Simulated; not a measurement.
# C2H2F3 (charge +1): molecular dynamics

Purpose: to follow the molecule's vibrations and see whether its bonds hold. The start is relaxed first. Runs: 150 steps of 0.5 fs at constant energy, with velocities drawn for 50 K; 150 steps of 0.5 fs under a Langevin thermostat at 500 K. 

All numbers below are computed with an electronic-structure code (RKS PBE0-D4/def2-SVP).

## (1) The structure to begin with

Bond lengths: F1–C2 1.272 Å, C2–C3 1.479 Å, C3–F4 1.273 Å, C2–F5 1.534 Å, C3–F5 1.531 Å, C2–H6 1.101 Å, C3–H7 1.101 Å. Angles: F1–C2–C3 119.7°, F1–C2–F5 109.0°, F1–C2–H6 116.5°, C3–C2–F5 61.0°, C3–C2–H6 122.9°, F5–C2–H6 109.0°, C2–C3–F4 119.7°, C2–C3–F5 61.3°, C2–C3–H7 122.8°, F4–C3–F5 109.1°, F4–C3–H7 116.5°, F5–C3–H7 109.1°, C2–F5–C3 57.7°.

Structure file:

```xyz
7

F    -1.2254    1.2421   -0.3248
C    -0.4188    0.5206    0.3443
C     0.2028   -0.6632   -0.2878
F     0.8033   -1.5215    0.4353
F     0.9862    0.6518   -0.2581
H    -0.3650    0.7180    1.4262
H     0.0168   -0.9478   -1.3350
```

## (2) Relaxing the start

The input, input.yaml:

```yaml
crystal:
  periodic: [false, false, false]
  atoms:
    - { symbol: F, position_ang: [-1.22542, 1.24214, -0.3248] }
    - { symbol: C, position_ang: [-0.41877, 0.52064, 0.3443] }
    - { symbol: C, position_ang: [0.2028, -0.66323, -0.28775] }
    - { symbol: F, position_ang: [0.80329, -1.52151, 0.43525] }
    - { symbol: F, position_ang: [0.98625, 0.65176, -0.25815] }
    - { symbol: H, position_ang: [-0.36498, 0.718, 1.42615] }
    - { symbol: H, position_ang: [0.01681, -0.9478, -1.33501] }
total_charge: 1
basis:
  gaussian: { orbitals: def2-SVP }
hamiltonian:
  xc: pbe0
  dispersion: d4
relax:
  f_tol: 0.02
  max_steps: 40
```

Command:

```
$ dft run input.yaml --threads 1 --pin off --max-ram 2048MiB --backend cpu --events-out ev --progress --plain --runs-dir out
```

Standard output, shortened:

```text
Warning: RAYON_NUM_THREADS=1 ignored (pool sized by the plan → 1); use --threads N
[...]
Functional definition: PBE0
[...]
866 factors; integrals over basis functions are off by at most 3.4e-4 eV
[...]
mean field -10227.69246494 eV, -375.8607655075 hartree, gradient 3.6e-5 eV, S^2 0.000000; 0 other end points of the search recorded, 0 dependent functions left out
[...]
reference -10227.69247742 eV, -375.8607659664 hartree; 20, 20 occupied and 60, 60 virtual orbitals, 866 factors
relax step   1: F+E_penalty+E_count = -10227.75444114 eV  Δ(F+E_penalty+E_count) = +0.000e0 eV  max|allowed force component| = 9.788e-1 eV/Å  Δτ_max = 0.0000 Å  (25 SCF iters, accepted)
[...]
relax step   4: F+E_penalty+E_count = -10227.80247016 eV  Δ(F+E_penalty+E_count) = -5.261e-4 eV  max|allowed force component| = 2.702e-2 eV/Å  Δτ_max = 0.0061 Å  (31 SCF iters, accepted)
[...]
relax step   7: F+E_penalty+E_count = -10227.80255193 eV  Δ(F+E_penalty+E_count) = -3.116e-6 eV  max|allowed force component| = 5.417e-3 eV/Å  Δτ_max = 0.0004 Å  (19 SCF iters, accepted)
[...]
relax step  10: F+E_penalty+E_count = -10227.80286941 eV  Δ(F+E_penalty+E_count) = -2.297e-4 eV  max|allowed force component| = 1.231e-1 eV/Å  Δτ_max = 0.0098 Å  (30 SCF iters, accepted)
[...]
relax step  13: F+E_penalty+E_count = -10227.80638788 eV  Δ(F+E_penalty+E_count) = -1.805e-3 eV  max|allowed force component| = 3.055e-1 eV/Å  Δτ_max = 0.0153 Å  (32 SCF iters, accepted)
[...]
relax step  14: F+E_penalty+E_count = -10227.80893137 eV  Δ(F+E_penalty+E_count) = -2.543e-3 eV  max|allowed force component| = 3.165e-1 eV/Å  Δτ_max = 0.0120 Å  (32 SCF iters, accepted)
[...]
866 factors; integrals over basis functions are off by at most 3.6e-4 eV
mean field -10227.74898732 eV, -375.8628426666 hartree, gradient 2.1e-5 eV, S^2 0.000000; 0 other end points of the search recorded, 0 dependent functions left out
[...]
reference -10227.74899979 eV, -375.8628431251 hartree; 20, 20 occupied and 60, 60 virtual orbitals, 866 factors
```

## (3) More of the same log: start relaxed

The log, continued, shortened:

```text
relax step  15: F+E_penalty+E_count = -10227.81187274 eV  Δ(F+E_penalty+E_count) = -2.941e-3 eV  max|allowed force component| = 3.860e-1 eV/Å  Δτ_max = 0.0229 Å  (31 SCF iters, accepted)
[...]
relax step  18: F+E_penalty+E_count = -10227.87271670 eV  Δ(F+E_penalty+E_count) = -2.764e-2 eV  max|allowed force component| = 4.075e-1 eV/Å  Δτ_max = 0.0998 Å  (32 SCF iters, accepted)
[...]
relax step  21: F+E_penalty+E_count = -10227.86788131 eV  Δ(F+E_penalty+E_count) = +1.380e-2 eV  max|allowed force component| = 7.467e-1 eV/Å  Δτ_max = 0.0634 Å  (32 SCF iters, rejected (line search))
[...]
relax step  24: F+E_penalty+E_count = -10227.89481252 eV  Δ(F+E_penalty+E_count) = -1.526e-3 eV  max|allowed force component| = 4.849e-2 eV/Å  Δτ_max = 0.0103 Å  (32 SCF iters, accepted)
[...]
reference -10227.83218678 eV, -375.8659001904 hartree; 20, 20 occupied and 60, 60 virtual orbitals, 866 factors
Total energy: -10227.89535662 eV, -375.8682216392 hartree
Atom 0 at    -1.409111     1.117423    -0.250690 Å, force     0.005173    -0.010269     0.005570 eV/Å
Atom 1 at    -0.564366     0.485268     0.386146 Å, force     0.007229     0.002615    -0.005619 eV/Å
Atom 2 at     0.354181    -0.484595    -0.322430 Å, force    -0.001475     0.016874    -0.005751 eV/Å
Atom 3 at     0.677793    -1.466393     0.477530 Å, force    -0.002945    -0.011364     0.003479 eV/Å
Atom 4 at     1.359314     0.421627    -0.431247 Å, force    -0.003980     0.000440     0.001335 eV/Å
Atom 5 at    -0.426430     0.752046     1.454081 Å, force    -0.004128     0.005622     0.003117 eV/Å
Atom 6 at     0.008600    -0.825375    -1.313399 Å, force     0.000127    -0.003919    -0.002131 eV/Å
Dipole moment:    -0.630735     0.257189     0.173248 e Å
```

It took 74 s on 1 thread of Arm Neoverse V1, shared host; peak memory 0.15 GiB.

Step by step:

| step | energy from step 1 (eV) | largest force component (eV/Å) |
| --- | --- | --- |
| 1 | 0.0000 | 0.9788 |
| 2 | -0.0297 | 0.6368 |
| 3 | -0.0475 | 0.1640 |
| 4 | -0.0480 | 0.0270 |
| 5 | -0.0481 | 0.0086 |
| 6 | -0.0481 | 0.0054 |
| 7 | -0.0481 | 0.0054 |
| 8 | -0.0481 | 0.0107 |
| 9 | -0.0482 | 0.0722 |
| 10 | -0.0484 | 0.1231 |
| 11 | -0.0490 | 0.1956 |
| 12 | -0.0501 | 0.2444 |
| 13 | -0.0519 | 0.3055 |
| 14 | -0.0545 | 0.3165 |
| 15 | -0.0574 | 0.3860 |
| 16x | 0.0005 | 2.0411 |
| 17 | -0.0906 | 0.6504 |
| 18 | -0.1183 | 0.4075 |
| 19 | -0.1272 | 0.5421 |
| 20x | 0.7337 | 5.6797 |
| 21x | -0.1134 | 0.7467 |
| 22 | -0.1347 | 0.3977 |
| 23 | -0.1388 | 0.1385 |
| 24 | -0.1404 | 0.0485 |
| 25 | -0.1406 | 0.0248 |
| 26 | -0.1409 | 0.0169 |

Step 1 is the start. 3 steps were tried and not accepted (16, 20, 21; marked x where the table lists them).

After: Bond lengths: F1–C2 1.232 Å, C2–C3 1.512 Å, C3–F4 1.307 Å, C3–F5 1.358 Å, C2–H6 1.109 Å, C3–H7 1.103 Å. Angles: F1–C2–C3 120.2°, F1–C2–H6 117.3°, C3–C2–H6 122.0°, C2–C3–F4 110.2°, C2–C3–F5 93.4°, C2–C3–H7 115.4°, F4–C3–F5 111.5°, F4–C3–H7 113.3°, F5–C3–H7 111.5°.

Pairs that crossed the distance rule for bonds on the way: moved apart C2–F5.

## (4) Run 1

150 steps of 0.5 fs at constant energy, with velocities drawn for 50 K, from the relaxed start.

The input, input.yaml:

```yaml
crystal:
  periodic: [false, false, false]
  atoms:
    - { symbol: F, position_ang: [-1.409111, 1.117423, -0.25069] }
    - { symbol: C, position_ang: [-0.564366, 0.485268, 0.386146] }
    - { symbol: C, position_ang: [0.354181, -0.484595, -0.32243] }
    - { symbol: F, position_ang: [0.677793, -1.466393, 0.47753] }
    - { symbol: F, position_ang: [1.359314, 0.421627, -0.431247] }
    - { symbol: H, position_ang: [-0.42643, 0.752046, 1.454081] }
    - { symbol: H, position_ang: [0.0086, -0.825375, -1.313399] }
total_charge: 1
basis:
  gaussian: { orbitals: def2-SVP }
hamiltonian:
  xc: pbe0
  dispersion: d4
md:
  timestep: 0.5
  n_steps: 150
  ensemble: nve
  temperature: 50.0
  initial_velocities: maxwell_boltzmann
  seed: 257648
```

Command:

```
$ dft run input.yaml --threads 1 --pin off --max-ram 2048MiB --backend cpu --events-out ev --progress --plain --runs-dir out
```

Standard output, shortened:

```text
Warning: RAYON_NUM_THREADS=1 ignored (pool sized by the plan → 1); use --threads N
[...]
[... 1 set-up line as earlier in the session ...]
[...]
863 factors; integrals over basis functions are off by at most 2.6e-4 eV
[...]
mean field -10227.83217904 eV, -375.8658999060 hartree, gradient 1.4e-5 eV, S^2 0.000000; 0 other end points of the search recorded, 0 dependent functions left out
[...]
reference -10227.83219206 eV, -375.8659003844 hartree; 20, 20 occupied and 60, 60 virtual orbitals, 863 factors
md step     0: t =     0.00 fs  T =    50.0 K  F+E_penalty+E_count = -10227.89534888 eV  E_kin = 0.032315 eV  conserved = -10227.86303388 eV  (28 SCF iters)
[...]
md step    19: t =     9.50 fs  T =    20.0 K  F+E_penalty+E_count = -10227.87589428 eV  E_kin = 0.012942 eV  conserved = -10227.86295275 eV  (24 SCF iters)
[...]
md step    38: t =    19.00 fs  T =    13.3 K  F+E_penalty+E_count = -10227.87149772 eV  E_kin = 0.008597 eV  conserved = -10227.86290119 eV  (25 SCF iters)
[...]
md step    57: t =    28.50 fs  T =    31.1 K  F+E_penalty+E_count = -10227.88302971 eV  E_kin = 0.020091 eV  conserved = -10227.86293824 eV  (25 SCF iters)
[...]
md step    74: t =    37.00 fs  T =    28.4 K  F+E_penalty+E_count = -10227.88133772 eV  E_kin = 0.018353 eV  conserved = -10227.86298491 eV  (25 SCF iters)
md step    75: t =    37.50 fs  T =    29.9 K  F+E_penalty+E_count = -10227.88230146 eV  E_kin = 0.019321 eV  conserved = -10227.86298069 eV  (25 SCF iters)
```

## (5) More of the same log: dynamics from the start

The log, continued, shortened:

```text
md step    76: t =    38.00 fs  T =    30.7 K  F+E_penalty+E_count = -10227.88277946 eV  E_kin = 0.019811 eV  conserved = -10227.86296859 eV  (25 SCF iters)
[...]
md step    94: t =    47.00 fs  T =    19.4 K  F+E_penalty+E_count = -10227.87552279 eV  E_kin = 0.012563 eV  conserved = -10227.86295956 eV  (25 SCF iters)
[...]
md step   112: t =    56.00 fs  T =    17.9 K  F+E_penalty+E_count = -10227.87449083 eV  E_kin = 0.011579 eV  conserved = -10227.86291197 eV  (25 SCF iters)
[...]
md step   130: t =    65.00 fs  T =    32.3 K  F+E_penalty+E_count = -10227.88380137 eV  E_kin = 0.020850 eV  conserved = -10227.86295147 eV  (25 SCF iters)
[...]
md step   148: t =    74.00 fs  T =    20.1 K  F+E_penalty+E_count = -10227.87597392 eV  E_kin = 0.013006 eV  conserved = -10227.86296758 eV  (25 SCF iters)
[...]
md step   149: t =    74.50 fs  T =    21.1 K  F+E_penalty+E_count = -10227.87660228 eV  E_kin = 0.013640 eV  conserved = -10227.86296246 eV  (26 SCF iters)
[...]
md step   150: t =    75.00 fs  T =    21.8 K  F+E_penalty+E_count = -10227.87704631 eV  E_kin = 0.014098 eV  conserved = -10227.86294855 eV  (29 SCF iters)
Total energy: -10227.87705937 eV, -375.8675492278 hartree
Atom 0 at    -1.396392     1.127318    -0.255401 Å, force     0.131408    -0.242042     0.053860 eV/Å
Atom 1 at    -0.564525     0.476983     0.390887 Å, force    -0.203453     0.400619    -0.487955 eV/Å
Atom 2 at     0.352548    -0.501861    -0.319874 Å, force    -0.238443     0.385698     0.042863 eV/Å
Atom 3 at     0.686681    -1.465265     0.472740 Å, force     0.272416    -0.576635     0.533778 eV/Å
Atom 4 at     1.338090     0.426844    -0.426392 Å, force     0.084262     0.079380    -0.055010 eV/Å
Atom 5 at    -0.428182     0.794260     1.440458 Å, force     0.110659    -0.165441     0.192065 eV/Å
Atom 6 at     0.024481    -0.869217    -1.299161 Å, force    -0.156849     0.118421    -0.279601 eV/Å
Dipole moment:    -0.612003     0.230957     0.176947 e Å
```

Wall time 6.6 min (1 thread of Arm Neoverse V1, shared host); peak memory 0.14 GiB.

## (6) Frames and traces

The trajectory, every 8 steps (energies from step 0):

| time (fs) | T (K) | potential energy change (meV/atom) | total energy change (meV/atom) |
| --- | --- | --- | --- |
| 0.0 | 50 | 0.0 | 0.00 |
| 4.0 | 21 | 2.7 | 0.01 |
| 8.0 | 7 | 4.0 | 0.02 |
| 12.0 | 37 | 1.2 | 0.01 |
| 16.0 | 35 | 1.4 | 0.01 |
| 20.0 | 13 | 3.4 | 0.01 |
| 24.0 | 22 | 2.6 | 0.02 |
| 28.0 | 33 | 1.6 | 0.01 |
| 32.0 | 22 | 2.6 | 0.01 |
| 36.0 | 23 | 2.5 | 0.01 |
| 40.0 | 32 | 1.7 | 0.01 |
| 44.0 | 17 | 3.0 | 0.02 |
| 48.0 | 24 | 2.5 | 0.01 |
| 52.0 | 37 | 1.2 | 0.01 |
| 56.0 | 18 | 3.0 | 0.02 |
| 60.0 | 14 | 3.3 | 0.02 |
| 64.0 | 33 | 1.6 | 0.01 |
| 68.0 | 32 | 1.7 | 0.01 |
| 72.0 | 15 | 3.3 | 0.02 |
| 75.0 | 22 | 2.6 | 0.01 |

time (fs), T (K) and a bar:
```
      0.0         50 ##############################
      3.5         24 ############
      6.5          6 
     10.0         25 #############
     13.0         39 ######################
     16.5         31 #################
     19.5         13 ####
     23.0         17 #######
     26.0         34 ###################
     29.5         28 ###############
     32.5         20 #########
     36.0         23 ############
     39.0         31 #################
     42.5         28 ###############
     45.5         13 #####
     49.0         26 ##############
     52.0         37 #####################
     55.5         20 #########
     58.5         15 ######
     62.0         23 ############
     65.0         32 ##################
     68.5         31 #################
     71.5         15 ######
     75.0         22 ###########
```

[end of part 1 of 2]
